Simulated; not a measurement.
Input file:

```yaml
crystal:
  periodic: [false, false, false]
  atoms:
    - {symbol: B, position_ang: [0.000000, -0.164614, 1.379265]}
    - {symbol: Mg, position_ang: [0.000000, 0.039162, -0.687718]}
    - {symbol: H, position_ang: [0.000000, 0.821274, 1.789534]}
basis:
  gaussian: {orbitals: cc-pVDZ}
magnetization: {spin_polarized: false}
hamiltonian: {xc: hf}
scf: {lower_state_search: off}
output: {forces: true, orbitals: {seedname: orbitals}}
```

```sh
$ dft run in.yaml --threads 1 --pin off --events-out ev --progress --plain --max-ram 2393MiB
```

The program prints:

```
these checks for a lower state are left out or cut short: stability, starts, cluster_reference, orbital_swaps, neighbouring_geometries, increment
341 factors; integrals over basis functions are off by at most 6.4e-4 eV
mean field evaluation 1: about -6113.8192 eV, gradient 8.5e0 eV
mean field evaluation 2: about -6113.8285 eV, gradient 8.5e0 eV
mean field evaluation 4: about -6114.3314 eV, gradient 1.1e0 eV
mean field evaluation 8: about -6114.3514 eV, gradient 1.4e-3 eV
mean field -6114.35142896 eV, -224.6982705579 hartree, gradient 2.7e-6 eV, S^2 0.000000; 0 other end points of the search recorded, 0 dependent functions left out
the calculation of the forces begins
reference -6114.35142896 eV, -224.6982705579 hartree; 9, 9 occupied and 28, 28 virtual orbitals, 341 factors
Total energy: -6114.35142896 eV, -224.6982705579 hartree
Atom 0 at     0.000000    -0.164614     1.379265 Å, force     0.000000    -4.819593     0.501706 eV/Å
Atom 1 at     0.000000     0.039162    -0.687718 Å, force     0.000000     0.116642    -2.791164 eV/Å
Atom 2 at     0.000000     0.821274     1.789534 Å, force    -0.000000     4.702950     2.289458 eV/Å
Dipole moment:    -0.000000    -0.027088    -0.165025 e Å
Checks for a lower state left out: stability, starts, cluster_reference, orbital_swaps, neighbouring_geometries, increment
```

Forces (eV/Å):
```
B    0.000 -4.820  0.502
Mg   0.000  0.117 -2.791
H    0.000  4.703  2.289
```

Ran on 1 thread of Intel Xeon, shared host: 0.27 s wall, 0.16 GiB peak host memory.
